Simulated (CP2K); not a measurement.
# C2H2FNO (SMILES O=C=NCF): a chain of runs

We compute a structure relaxation (singlet C2H2FNO, PM6), then energy and forces (triplet C2H2FNO, PM6), then a geometry optimisation (triplet C2H2FNO, PM6), then energy and forces (singlet C2H2FNO, PM6) of C2H2FNO. 

Program for the calculation: CP2K 2026.2.

4 further runs of the same task are left out: 4 set aside as unsound or not needed.

### 1 Starting point

The species is C2H2FNO (7 atoms), meant as a singlet with charge 0. As SMILES, `O=C=NCF`. The shape is that of a GFN2-xTB optimisation. This is one conformer, not always the lowest. The run starts from this shape.

Bond lengths: O1–C2 1.153 Å, C2–N3 1.192 Å, N3–C4 1.402 Å, C4–F5 1.369 Å, C4–H6 1.099 Å, C4–H7 1.098 Å. Angles: O1–C2–N3 169.8°, C2–N3–C4 144.3°, N3–C4–F5 112.2°, N3–C4–H6 110.2°, N3–C4–H7 109.2°, F5–C4–H6 107.1°, F5–C4–H7 107.3°, H6–C4–H7 110.8°.

### 2 A structure relaxation at PM6 (run 1)

molecule.pdb

```
HETATM    1 O    MOL A   1      -0.879  -2.554  -0.256  1.00  0.00           O
HETATM    2 C    MOL A   1      -0.433  -1.511  -0.047  1.00  0.00           C
HETATM    3 N    MOL A   1       0.108  -0.523   0.343  1.00  0.00           N
HETATM    4 C    MOL A   1       0.308   0.841   0.089  1.00  0.00           C
HETATM    5 F    MOL A   1      -0.579   1.331  -0.832  1.00  0.00           F
HETATM    6 H    MOL A   1       1.317   1.009  -0.314  1.00  0.00           H
HETATM    7 H    MOL A   1       0.159   1.407   1.018  1.00  0.00           H
END
```

mol.inp

```
&GLOBAL
    PROJECT mol
    RUN_TYPE GEO_OPT
    PRINT_LEVEL LOW
&END GLOBAL

! ionic moves
&MOTION
    &GEO_OPT
        OPTIMIZER BFGS
        MAX_ITER 100
        MAX_FORCE 4.5E-04
        RMS_FORCE 3.0E-04
    &END GEO_OPT
    ! extra output
    &PRINT
        &TRAJECTORY
            &EACH
                GEO_OPT 1
            &END EACH
        &END TRAJECTORY
        &FORCES ON
            &EACH
                GEO_OPT 1
            &END EACH
        &END FORCES
        &RESTART OFF
        &END RESTART
        &RESTART_HISTORY OFF
        &END RESTART_HISTORY
    &END PRINT
&END MOTION

&FORCE_EVAL
    METHOD QS
    &DFT
        CHARGE 0
        MULTIPLICITY 1
        &QS
            METHOD PM6
            EPS_DEFAULT 1.0E-10
            &SE
                &COULOMB
                    CUTOFF [angstrom] 50
                    RC_RANGE [angstrom] 0
                &END COULOMB
                &EXCHANGE
                    CUTOFF [angstrom] 50
                    RC_RANGE [angstrom] 0
                &END EXCHANGE
            &END SE
        &END QS
        ! isolated system
        &POISSON
            PERIODIC NONE
            POISSON_SOLVER ANALYTIC
        &END POISSON
        &SCF
            SCF_GUESS ATOMIC
            EPS_SCF 1.0E-07
            MAX_SCF 80
            &DIAGONALIZATION
                ALGORITHM STANDARD
            &END DIAGONALIZATION
            &MIXING
                METHOD DIRECT_P_MIXING
                ALPHA 0.4
            &END MIXING
        &END SCF
        ! extra output
        &PRINT
            &MOMENTS
                PERIODIC F
                REFERENCE COM
                MAX_MOMENT 1
            &END MOMENTS
            &MULLIKEN OFF
            &END MULLIKEN
            &HIRSHFELD OFF
            &END HIRSHFELD
        &END PRINT
    &END DFT
    ! atoms, cell and kinds
    &SUBSYS
        ! box in angstrom
        &CELL
            ABC [angstrom] 12.2 14 11.9
            PERIODIC NONE
        &END CELL
        &TOPOLOGY
            COORD_FILE_NAME molecule.pdb
            COORD_FILE_FORMAT PDB
            CONN_FILE_FORMAT OFF
            &CENTER_COORDINATES
            &END CENTER_COORDINATES
        &END TOPOLOGY
    &END SUBSYS
&END FORCE_EVAL
```

The run is started by

```console
$ OMP_NUM_THREADS=1 cp2k.psmp -i mol.inp > mol.out 2>&1
```

What it wrote:

```text
CP2K| version string:                                       CP2K version 2026.2
[...]
 GLOBAL| Method name                                                        CP2K
[...]
 GLOBAL| Run type                                                        GEO_OPT
[...]
                             - Atoms:                                          7
[...]
                             - Spherical basis functions:                     22
[...]
 Number of electrons:                                                         28
[...]
     1 P_Mix/Diag. 0.40E+00    0.0     0.66063938       -38.3989480559 -3.84E+01
[...]
  *** SCF run converged in    19 steps ***
[...]
 ENERGY| Total FORCE_EVAL ( QS ) energy [hartree]            -44.598944157077995
[...]
 OPT| Step number                                                              0
[...]
 OPT| Total energy [hartree]                                      -44.5989441571
[...]
 OPT| Step number                                                             18
[...]
 OPT| Total energy [hartree]                                      -44.6053586842
[...]
    14 DIIS/Diag.  0.56E-07    0.0     0.00000003       -44.6053586971  1.42E-14
  *** SCF run converged in    14 steps ***
  Core-core repulsion energy [eV]:                           1928.96339513334033
  Core Hamiltonian energy [eV]:                             -2001.38609485764027
  Two-electron integral energy [eV]:                        -2282.70167568200895
  Electronic energy [eV]:                                   -3142.73693269864498
  Total energy [eV]:                                        -1213.77353756530442
  Atomic reference energy [eV]:                              1210.77503136758196
  Heat of formation [kcal/mol]:                               -69.14720107534419
[...]
 ENERGY| Total FORCE_EVAL ( QS ) energy [hartree]            -44.605358697068198
[...]
```

Run time: 2.4 s. Hardware: 1 thread of Intel Xeon Platinum 8175M at 2.50GHz (Skylake/Cascade Lake), shared host; peak memory 0.18 GiB.

The path in brief:

| step | energy from the first frame kept (eV) | largest force (eV/Å) |
| --- | --- | --- |
| 1 | 0.0000 | 0.8813 |
| 2 | -0.0183 | 0.2923 |
| 3 | -0.0250 | 0.1916 |
| 4 | -0.0285 | 0.1201 |
| 5 | -0.0312 | 0.1493 |
| 6 | -0.0331 | 0.0838 |
| 7 | -0.0336 | 0.0465 |
| 8 | -0.0337 | 0.0210 |
| 9 | -0.0338 | 0.0153 |
| 10 | -0.0339 | 0.0533 |
| 11 | -0.0342 | 0.1296 |
| 12 | -0.0346 | 0.2347 |
| 13 | -0.0352 | 0.2286 |
| 14 | -0.0364 | 0.0359 |
| 15 | -0.0364 | 0.1071 |
| 16 | -0.0365 | 0.0122 |
| 17 | -0.0365 | 0.0062 |
| 18 | -0.0365 | 0.0041 |
| 19 | -0.0365 | 0.0014 |
| 20 | -0.0365 | 0.0014 |

After the run. Bond lengths: O1–C2 1.172 Å, C2–N3 1.237 Å, N3–C4 1.452 Å, C4–F5 1.372 Å, C4–H6 1.115 Å, C4–H7 1.117 Å. Angles: O1–C2–N3 166.1°, C2–N3–C4 134.9°, N3–C4–F5 109.7°, N3–C4–H6 111.9°, N3–C4–H7 107.8°, F5–C4–H6 107.3°, F5–C4–H7 107.8°, H6–C4–H7 112.3°.

### 3 The triplet: energy and forces at PM6 (run 2)

molecule.pdb

```
HETATM    1 O    MOL A   1       5.057   5.000   5.499  1.00  0.00           O
HETATM    2 C    MOL A   1       5.456   6.064   5.785  1.00  0.00           C
HETATM    3 N    MOL A   1       5.888   7.070   6.363  1.00  0.00           N
HETATM    4 C    MOL A   1       6.194   8.431   5.961  1.00  0.00           C
HETATM    5 F    MOL A   1       5.267   8.863   5.047  1.00  0.00           F
HETATM    6 H    MOL A   1       7.196   8.506   5.478  1.00  0.00           H
HETATM    7 H    MOL A   1       6.110   9.080   6.867  1.00  0.00           H
END
```

qs.inp

```
&GLOBAL
  PROJECT_NAME qs
  RUN_TYPE ENERGY_FORCE
  PRINT_LEVEL MEDIUM
&END GLOBAL

&FORCE_EVAL
  METHOD QUICKSTEP
  &DFT
    CHARGE 0
    MULTIPLICITY 3
    UNRESTRICTED_KOHN_SHAM T
    &QS
      METHOD PM6
      EPS_DEFAULT 1.0E-10
      &SE
        &COULOMB
          CUTOFF [angstrom] 50
          RC_RANGE [angstrom] 0
        &END COULOMB
        &EXCHANGE
          CUTOFF [angstrom] 50
          RC_RANGE [angstrom] 0
        &END EXCHANGE
      &END SE
    &END QS
    &POISSON
      PERIODIC NONE
      POISSON_SOLVER ANALYTIC
    &END POISSON
    &SCF
      SCF_GUESS ATOMIC
      EPS_SCF 1.0E-07
      MAX_SCF 30
      &OT ON
        MINIMIZER CG
        PRECONDITIONER FULL_ALL
      &END OT
      &OUTER_SCF
        EPS_SCF 1.0E-07
        MAX_SCF 10
      &END OUTER_SCF
    &END SCF
    &PRINT
      &MOMENTS
        PERIODIC F
        REFERENCE COM
        MAX_MOMENT 1
      &END MOMENTS
      &MO_CUBES
        NLUMO 5
        NHOMO -1
        WRITE_CUBE F
      &END MO_CUBES
      &HIRSHFELD OFF
      &END HIRSHFELD
    &END PRINT
  &END DFT
  &SUBSYS
    &CELL
      ABC [angstrom] 12.1 14.1 11.8
      PERIODIC NONE
    &END CELL
    &TOPOLOGY
      COORD_FILE_NAME molecule.pdb
      COORD_FILE_FORMAT PDB
      CONN_FILE_FORMAT OFF
      &CENTER_COORDINATES
      &END CENTER_COORDINATES
    &END TOPOLOGY
  &END SUBSYS
  &PRINT
    &FORCES ON
    &END FORCES
  &END PRINT
&END FORCE_EVAL
```

The run is started by

```console
$ OMP_NUM_THREADS=1 cp2k.psmp -i qs.inp -o qs.out
```

What it wrote:

```text
CP2K| version string:                                       CP2K version 2026.2
[...]
 GLOBAL| Method name                                                        CP2K
[...]
 GLOBAL| Run type                                                   ENERGY_FORCE
[...]
                             - Atoms:                                          7
[...]
                             - Spherical basis functions:                     22
[...]
 Number of electrons:                                                         15
[...]
     1 OT CG       0.15E+00    0.1     0.19312392       -39.1360600903 -3.91E+01
[...]
     5 OT CG       0.14E+01    0.0     0.00000009       -44.4948383657 -7.17E-12
  *** SCF run converged in     5 steps ***
  Core-core repulsion energy [eV]:                           1928.77817566605881
  Core Hamiltonian energy [eV]:                             -1988.33315767866088
  Two-electron integral energy [eV]:                        -2302.42228878184460
  Electronic energy [eV]:                                   -3139.54430206958295
  Total energy [eV]:                                        -1210.76612640352437
  Atomic reference energy [eV]:                              1210.77503136758196
  Heat of formation [kcal/mol]:                                 0.20535336586591
[...]
 SE_DIPOLE| Moment [Debye]         -1.65057747      -2.13447360      -0.56633979
 SE_DIPOLE| Derivative [a.u.]       0.00000000       0.00000000       0.00000000
 *** WARNING in qs_scf_post_se.F:140 :: Printing of MO cube files not ***
 *** implemented for Semi-Empirical method.                           ***
 ENERGY| Total FORCE_EVAL ( QS ) energy [hartree]            -44.494838365667604
[...]
```

Run time: 5.1 s. Hardware: 1 thread of Intel Xeon Platinum 8175M at 2.50GHz (Skylake/Cascade Lake), shared host; peak memory 0.18 GiB.

### 4 The triplet: a geometry optimisation at PM6 (run 3)

molecule.pdb is that of step 3.

job.inp

```
&GLOBAL
  PROJECT_NAME job
  RUN_TYPE GEO_OPT
  PRINT_LEVEL LOW
&END GLOBAL

&MOTION
  &GEO_OPT
    OPTIMIZER BFGS
    MAX_ITER 100
    MAX_FORCE 4.5E-04
    RMS_FORCE 3.0E-04
  &END GEO_OPT
  &PRINT
    &TRAJECTORY
      &EACH
        GEO_OPT 1
      &END EACH
    &END TRAJECTORY
    &FORCES ON
      &EACH
        GEO_OPT 1
      &END EACH
    &END FORCES
    &RESTART OFF
    &END RESTART
    &RESTART_HISTORY OFF
    &END RESTART_HISTORY
  &END PRINT
&END MOTION

&FORCE_EVAL
  METHOD Quickstep
  &DFT
    CHARGE 0
    MULTIPLICITY 3
    SPIN_POLARIZED T
    &QS
      METHOD PM6
      EPS_DEFAULT 1.0E-10
      &SE
        &COULOMB
          CUTOFF [angstrom] 50
          RC_RANGE [angstrom] 0
        &END COULOMB
        &EXCHANGE
          CUTOFF [angstrom] 50
          RC_RANGE [angstrom] 0
        &END EXCHANGE
      &END SE
    &END QS
    &POISSON
      PERIODIC NONE
      POISSON_SOLVER ANALYTIC
    &END POISSON
    &SCF
      SCF_GUESS ATOMIC
      EPS_SCF 1.0E-07
      MAX_SCF 30
      &OT ON
        MINIMIZER CG
        PRECONDITIONER FULL_ALL
      &END OT
      &OUTER_SCF
        EPS_SCF 1.0E-07
        MAX_SCF 10
      &END OUTER_SCF
    &END SCF
    &PRINT
      &MOMENTS
        PERIODIC F
        REFERENCE COM
        MAX_MOMENT 1
      &END MOMENTS
      &MULLIKEN OFF
      &END MULLIKEN
      &HIRSHFELD OFF
      &END HIRSHFELD
    &END PRINT
  &END DFT
  &SUBSYS
    &CELL
      ABC [angstrom] 12.1 14.1 11.8
      PERIODIC NONE
    &END CELL
    &TOPOLOGY
      COORD_FILE_NAME molecule.pdb
      COORD_FILE_FORMAT PDB
      CONN_FILE_FORMAT OFF
      &CENTER_COORDINATES
      &END CENTER_COORDINATES
    &END TOPOLOGY
  &END SUBSYS
&END FORCE_EVAL
```

The run is started by

```console
$ OMP_NUM_THREADS=1 cp2k.psmp -i job.inp > job.out 2>&1
```

What it wrote:

```text
CP2K| version string:                                       CP2K version 2026.2
[...]
 GLOBAL| Method name                                                        CP2K
[...]
 GLOBAL| Run type                                                        GEO_OPT
[...]
                             - Atoms:                                          7
[...]
                             - Spherical basis functions:                     22
[...]
 Number of electrons:                                                         15
[...]
     1 OT CG       0.15E+00    0.1     0.19312392       -39.1360600903 -3.91E+01
[...]
  *** SCF run converged in     5 steps ***
[...]
 ENERGY| Total FORCE_EVAL ( QS ) energy [hartree]            -44.494838365667604
[...]
 OPT| Step number                                                              0
[...]
 OPT| Total energy [hartree]                                      -44.4948383657
[...]
 OPT| Step number                                                             17
[...]
 OPT| Total energy [hartree]                                      -44.5314780225
[...]
    10 OT CG       0.11E+01    0.0     0.00000004       -44.5314791147 -9.56E-12
  *** SCF run converged in    10 steps ***
  Core-core repulsion energy [eV]:                           1918.09921754252991
  Core Hamiltonian energy [eV]:                             -1992.18783146438432
  Two-electron integral energy [eV]:                        -2275.34911593775450
  Electronic energy [eV]:                                   -3129.86238943326134
  Total energy [eV]:                                        -1211.76317189073166
  Atomic reference energy [eV]:                              1210.77503136758196
  Heat of formation [kcal/mol]:                               -22.78706360414368
[...]
 ENERGY| Total FORCE_EVAL ( QS ) energy [hartree]            -44.531479114715076
[...]
```

It took 20 s on 1 thread of Intel Xeon Platinum 8175M at 2.50GHz (Skylake/Cascade Lake), shared host; peak memory 0.18 GiB.

The path in brief:

| step | energy from the first frame kept (eV) | largest force (eV/Å) |
| --- | --- | --- |
| 1 | 0.0000 | 3.7347 |
| 2 | 0.4989 | 6.4918 |
| 3 | -0.3869 | 2.0414 |
| 4 | -0.4869 | 1.8752 |
| 5 | -0.5728 | 1.2566 |
| 6 | -0.5978 | 0.5526 |
| 7 | -0.6141 | 0.1900 |
| 8 | -0.6193 | 0.2781 |
| 9 | -0.6241 | 0.2524 |
| 10 | -0.6280 | 0.1259 |
| 11 | -0.6300 | 0.1088 |
| 12 | -0.6313 | 0.1559 |
| 13 | -0.6324 | 0.1624 |
| 14 | -0.6339 | 0.1348 |
| 15 | -0.6351 | 0.0469 |
| 16 | -0.6356 | 0.0294 |
| 17 | -0.6357 | 0.0211 |
| 18 | -0.6357 | 0.0234 |
| 19 | -0.6357 | 0.0234 |

After the run. Bond lengths: O1–C2 1.169 Å, C2–N3 1.409 Å, N3–C4 1.427 Å, C4–F5 1.373 Å, C4–H6 1.123 Å, C4–H7 1.124 Å. Angles: O1–C2–N3 133.9°, C2–N3–C4 122.8°, N3–C4–F5 113.9°, N3–C4–H6 109.4°, N3–C4–H7 109.3°, F5–C4–H6 107.3°, F5–C4–H7 107.4°, H6–C4–H7 109.4°.

### 5 Energy and forces at PM6 (run 4)

molecule.pdb

```
HETATM    1 O    MOL A   1       4.961   4.998   5.635  1.00  0.00           O
HETATM    2 C    MOL A   1       5.161   6.148   5.566  1.00  0.00           C
HETATM    3 N    MOL A   1       6.064   7.023   6.201  1.00  0.00           N
HETATM    4 C    MOL A   1       6.131   8.416   5.900  1.00  0.00           C
HETATM    5 F    MOL A   1       5.243   8.820   4.934  1.00  0.00           F
HETATM    6 H    MOL A   1       7.163   8.670   5.534  1.00  0.00           H
HETATM    7 H    MOL A   1       5.909   9.009   6.829  1.00  0.00           H
END
```

run.inp

```
&GLOBAL
    PROJECT_NAME run
    RUN_TYPE ENERGY_FORCE
    PRINT_LEVEL MEDIUM
&END GLOBAL

&FORCE_EVAL
    METHOD QUICKSTEP
    &DFT
        CHARGE 0
        MULTIPLICITY 1
        # Quickstep
        &QS
            METHOD PM6
            EPS_DEFAULT 1.0E-10
            &SE
                &COULOMB
                    CUTOFF [angstrom] 50
                    RC_RANGE [angstrom] 0
                &END COULOMB
                &EXCHANGE
                    CUTOFF [angstrom] 50
                    RC_RANGE [angstrom] 0
                &END EXCHANGE
            &END SE
        &END QS
        &POISSON
            PERIODIC NONE
            POISSON_SOLVER ANALYTIC
        &END POISSON
        &SCF
            SCF_GUESS ATOMIC
            EPS_SCF 1.0E-07
            MAX_SCF 80
            &DIAGONALIZATION
                ALGORITHM STANDARD
            &END DIAGONALIZATION
            &MIXING
                METHOD DIRECT_P_MIXING
                ALPHA 0.4
            &END MIXING
        &END SCF
        &PRINT
            &MOMENTS
                PERIODIC F
                REFERENCE COM
                MAX_MOMENT 1
            &END MOMENTS
            &MO ON
                ENERGIES T
                OCCUPATION_NUMBERS T
                NDIGITS 6
                &EACH
                    QS_SCF 0
                &END EACH
                ADD_LAST NUMERIC
            &END MO
            &HIRSHFELD OFF
            &END HIRSHFELD
        &END PRINT
    &END DFT
    # atoms, cell and kinds
    &SUBSYS
        # vacuum box
        &CELL
            ABC [angstrom] 12.2 14 11.9
            PERIODIC NONE
        &END CELL
        &TOPOLOGY
            COORD_FILE_NAME molecule.pdb
            COORD_FILE_FORMAT PDB
            CONN_FILE_FORMAT OFF
            &CENTER_COORDINATES
            &END CENTER_COORDINATES
        &END TOPOLOGY
    &END SUBSYS
    # extra output
    &PRINT
        &FORCES ON
        &END FORCES
    &END PRINT
&END FORCE_EVAL
```

The run is started by

```console
$ OMP_NUM_THREADS=1 cp2k.psmp run.inp > run.out
```

What it wrote:

```text
CP2K| version string:                                       CP2K version 2026.2
[...]
 GLOBAL| Method name                                                        CP2K
[...]
 GLOBAL| Run type                                                   ENERGY_FORCE
[...]
                             - Atoms:                                          7
[...]
                             - Spherical basis functions:                     22
[...]
 Number of electrons:                                                         28
[...]
     1 P_Mix/Diag. 0.40E+00    0.0     0.67696901       -38.6823622556 -3.87E+01
[...]
    26 DIIS/Diag.  0.52E-07    0.0     0.00000003       -44.5559058743 -1.21E-13
  *** SCF run converged in    26 steps ***
  Core-core repulsion energy [eV]:                           1918.14843998941774
  Core Hamiltonian energy [eV]:                             -1994.41335497307455
  Two-electron integral energy [eV]:                        -2272.32588567689390
  Electronic energy [eV]:                                   -3130.57629781152173
  Total energy [eV]:                                        -1212.42785782210399
  Atomic reference energy [eV]:                              1210.77503136758196
  Heat of formation [kcal/mol]:                               -38.11508653218105
[...]
 SE_DIPOLE| Moment [Debye]          0.22277698      -1.18561941       0.48233430
 SE_DIPOLE| Derivative [a.u.]       0.00000000       0.00000000       0.00000000
 ENERGY| Total FORCE_EVAL ( QS ) energy [hartree]            -44.555905874297650
[...]
```

Wall time 1.4 s (1 thread of Intel Xeon Platinum 8175M at 2.50GHz (Skylake/Cascade Lake), shared host); peak memory 0.19 GiB.

### 6 What came out

| quantity | value |
| --- | --- |
| run 1, PM6: total energy at the end | -44.60536 Eh |
| run 1, PM6: dipole moment | 2.39 D |
| run 1, PM6: heat of formation | -69.1 kcal/mol |
| triplet, run 2: total energy | -44.49484 Eh |
| triplet, run 2: dipole moment | 2.76 D |
| triplet, run 2: heat of formation at this unrelaxed shape | 0.2 kcal/mol |
| triplet, run 2: largest force on an atom | 5.741 eV/Å |
| triplet, run 3: total energy at the end | -44.53148 Eh |
| triplet, run 3: dipole moment | 2.74 D |
| triplet, run 3: heat of formation | -22.8 kcal/mol |
| run 4, PM6: total energy | -44.55591 Eh |
| run 4, PM6: dipole moment | 1.30 D |
| run 4, PM6: HOMO energy | -10.15 eV |
| run 4, PM6: heat of formation at this unrelaxed shape | -38.1 kcal/mol |
| run 4, PM6: largest force on an atom | 8.398 eV/Å |
| adiabatic energy of the triplet above the singlet (no zero-point term) | 2.010 eV |

In words: The adiabatic energy of the triplet above the singlet (no zero-point term) is 2.01 eV (46 kcal/mol). The optimisation (run 1, PM6) took 19 steps. The optimisation (triplet, run 3) took 18 steps.
